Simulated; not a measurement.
bcc Nb: surface energy of the (211) face by level of theory

No measured value is used here.

| level (code) | value (J/m²) |
|---|---|
| LDA | ___ |
| PBE | 2.36 |
| PBEsol | 2.63 |
| r²SCAN | 2.52 |

**Question.** Some entries are withheld; supply them.

**Answer.** 
- LDA, value (J/m²): 2.72

Computed faces are unreconstructed. Each level is taken at its own relaxed cell. The program's density-functional and Hartree–Fock values are scalar-relativistic unless marked +SOC, with PAW data made under PBE.
